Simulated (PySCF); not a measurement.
An unknown gives this computed stick spectrum. Computed with TDDFT CAM-B3LYP/def2-SVPD, vertical, gas phase, core orbitals frozen in the response in PySCF. Geometries: GFN2-xTB, one conformer each.

```
state  E (eV)      f
   S1    5.80  0.195
   S2    6.31  0.058
   S3    6.53  0.020
   S4    7.11  0.019
   S5    7.23  0.026
   S6    7.29  0.130
   S7    7.74  0.151
   S8    7.98  0.025
```

Triplets computed (Tamm–Dancoff): 4.09, 5.33, 5.38 eV.

Orbital energies (eV): HOMO-3 -10.93, HOMO-2 -10.57, HOMO-1 -9.65, HOMO -7.89, LUMO 0.95, LUMO+1 1.34, LUMO+2 1.71.

Task: Which candidate is it? All have the formula C4H9P.
A. `C=CPCC`
B. `[H]/P=C(/C)CC`
C. `C1CCPC1`

Result: A. Its S1 lies at 5.80 eV; the nearest of the others has S1 at 6.21 eV. S1 is HOMO→LUMO (94%). Löwdin shares by element: HOMO phosphorus 48%, carbon 40% or more; LUMO carbon 61% or more, phosphorus 13%, hydrogen 6% or more (atoms not listed hold the other 20%). At the same level the other candidates give, for their lowest levels:
- `C1CCPC1`: 6.21 eV (f 0.035); 6.53 eV (f 0.070); 7.48 eV (f 0.004); 7.55 eV (f 0.163); 7.89 eV (f 0.011); T1 5.28 eV; HOMO -8.10, LUMO 1.20 eV
- `[H]/P=C(/C)CC`: 4.88 eV (f 0.010); 5.23 eV (f 0.272); 6.25 eV (f 0.008); 6.72 eV (f 0.001); 7.13 eV (f 0.013); T1 2.69 eV; HOMO -8.06, LUMO -0.20 eV

Conformer computed: `[CH2:1]=[CH:2][PH:3][CH2:4][CH3:5]`: C1–C2–P3–C4 120°, C2–P3–C4–C5 -168°.

Timing: 3 timed runs behind this (TDDFT CAM-B3LYP/def2-SVPD; inputs of 14 atoms) needed 14 to 57 s of wall time each, on one thread of Arm Neoverse V2 (where recorded). Some hosts were shared with other jobs.
